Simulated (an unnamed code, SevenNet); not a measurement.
Elastic constant C11 (GPa) of 22 halides, computed with the machine-learned potential SevenNet-0 (trained on PBE and PBE+U data) and with PBE in the unnamed code (plane waves, PAW). The set holds measured phases with no doubt noted on the run or the magnetic state but for the caveats below. 4 more of the class have both values but aren't in it, for one of these reasons: built or high-temperature cells, doubts on the run or the magnetic state, unlike cells, values of zero, layered or molecular crystals. Solids without a value at one level (not run, failed, or a magnetic order lost), or held back for tests, aren't counted.

All rows, in order of the shift (worked out from unrounded values):

| solid | SevenNet-0 | PBE | shift (%) |
|---|---|---|---|
| rock-salt LiCl | 66.4 | 51.6 | -22 |
| zinc-blende CuCl | 70.0 | 57.1 | -18.5 |
| rock-salt KI | 25.6 | 24.1 | -5.9 |
| zinc-blende CuI | 53.5 | 50.9 | -4.9 |
| fluorite SrCl₂ | 70.1 | 66.7 | -4.7 |
| rock-salt NaCl | 49.0 | 47.2 | -3.8 |
| cubic perovskite KMgF₃ | 125 | 121 | -3.3 |
| rock-salt NaI | 30.1 | 29.5 | -2.0 |
| cubic perovskite KZnF₃ | 117 | 115 | -1.1 |
| CsCl-type TlCl | 40.0 | 40.0 | 0.0 |
| rock-salt NaF | 89.1 | 90.0 | +1.0 |
| rock-salt AgBr | 52.0 | 52.8 | +1.4 |
| CsCl-type TlBr | 33.1 | 35.8 | +8.1 |
| rock-salt KCl | 33.1 | 36.1 | +9.0 |
| fluorite CdF₂ | 147 | 164 | +11.6 |
| zinc-blende AgI (metastable phase) | 27.2 | 30.5 | +12.2 |
| rock-salt RbCl | 26.9 | 31.7 | +17.9 |
| rock-salt KF | 49.0 | 58.7 | +19.8 |
| rock-salt AgCl | 41.9 | 52.2 | +25 |
| rock-salt LiF | 76.5 | 108 | +42 |
| rock-salt KBr | 20.2 | 30.3 | +50 |
| rock-salt LiBr | 27.4 | 42.1 | +53 |

The shift from SevenNet-0 to PBE has a median of +1.2 %, and eight in ten lie between -5.8 % and +40 %; PBE is the larger in 12 of 22, and for TlCl the two agree to the digits shown. Each level is at its own cell, so the shift holds the change of volume too.

The unnamed code's runs of these crystals have no spin polarisation.

Spin–orbit coupling is left out, also for the solids with elements from indium on (rock-salt KI, zinc-blende CuI, zinc-blende AgI, CsCl-type TlBr, rock-salt NaI, CsCl-type TlCl); its size isn't shown.

Each level is taken at its own relaxed cell. The unnamed code's density-functional and Hartree–Fock values are scalar-relativistic unless marked +SOC, with PAW data made under PBE.

The unnamed code is a quantum-chemistry and plane-wave program.
